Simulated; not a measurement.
Saddle point of CH4FNO2, closed shell (CH₃NO₂ ([NH2][C]([O])[OH]) + HF → CH₃NO₂ ([NH][C]([OH])[OH]) + HF; bonds formed: H1–F7, O5–H6; bonds broken: H1–N2, H6–F7), PBE0-D4/def2-TZVP structure:

H1  (0.216, -1.165, 0.949)
N2  (0.335, -0.928, -0.274)
C3  (-0.024, 0.296, -0.439)
O4  (-0.020, 0.882, -1.623)
O5  (-0.411, 1.024, 0.562)
H6  (-0.346, 0.397, 1.390)
F7  (-0.054, -0.855, 2.036)
H8  (0.627, -1.442, -1.089)
H9  (-0.324, 1.792, -1.511)
(Å)

Energies are electronic, without zero-point energy. Barriers and step energies count from the start structure reached by relaxing down the imaginary mode; all methods use the PBE0-D4 structures, on which another method's saddle can fall below an end. Program: an electronic-structure code. Basis: def2-TZVPP, with def2-QZVPP for the basis limit. Cores are frozen in the correlated methods. B3LYP uses VWN-RPA correlation. Extrapolation: Hartree–Fock as exp(−7.88 √X), correlation as X^−2.97.

```tsv
method	barrier (kJ/mol)	step energy (kJ/mol)
SPW92	33.2	45.7
PBE-D4	?	57.8
BLYP-D4	67.2	62.1
r2SCAN-D4	63.8	61.3
B97M-V	78.4	66.3
PBE0-D4	67.9	62.4
B3LYP-D4	73.5	65.3
r2SCAN0-D4	71.1	64.4
BHLYP-D4	84.9	70.9
CAM-B3LYP-D4	?	65.1
wB97X-V	75.0	66.3
wB97M-V	74.7	64.2
B2PLYP	76.3	66.7
PBE-QIDH	74.6	65.7
RPA on PBE	?	61.9
HF	114.3	85.4
MP2	75.7	65.0
CCSD	83.1	66.7
CCSD(T)	76.8	63.4
```

(1) Fill in the withheld barriers. (An estimate is asked for; the value comes from the calculation.)

The T1 diagnostic stays at or below 0.014.

Results:

(1) By the calculation: RPA on PBE 74.3; CAM-B3LYP-D4 71.8; PBE-D4 58.0 kJ/mol. Each is the energy of the saddle less that of the start structure, by the same method.

For comparison, the barrier by CCSD(T) at an estimated basis limit (MP2 extrapolated from triple and quadruple zeta, plus CCSD(T) − MP2 in triple zeta) is 77.1 kJ/mol.

Labels in which every atom is bracketed show which atoms are joined, not bond orders.

For scale, one of the runs: CCSD(T)/def2-TZVPP, 211 basis functions, launched by `dft run in.yaml --threads 4 --pin off --events-out ev --progress --plain --max-ram 9574MiB`. The run took 89 s on 4 CPU threads of an Arm Neoverse V1 (shared host), with 3.4 GiB of host memory at its peak.
